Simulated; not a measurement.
Input:

Input:
```yaml
crystal:
  periodic: [false, false, false]
  atoms:
    - {symbol: O, position_ang: [-0.00000000, -0.00000000, -1.68048500]}
    - {symbol: C, position_ang: [-0.00000000, -0.00000000, -0.52503293]}
    - {symbol: S, position_ang: [0.00000000, 0.00000000, 1.03712985]}
basis:
  gaussian:
    orbitals: def2-TZVPD
hamiltonian:
  xc: {name: PBE0}
total_charge: -1
magnetization: {spin_polarized: true, initial_magnetization: 1}
```

Predict the final energy.

-511.30649 Eh (PBE0/def2-TZVPD). The basis has 123 functions.

This state (charge -1, doublet) is run at the relaxed geometry of the species with charge 0 and multiplicity 1.
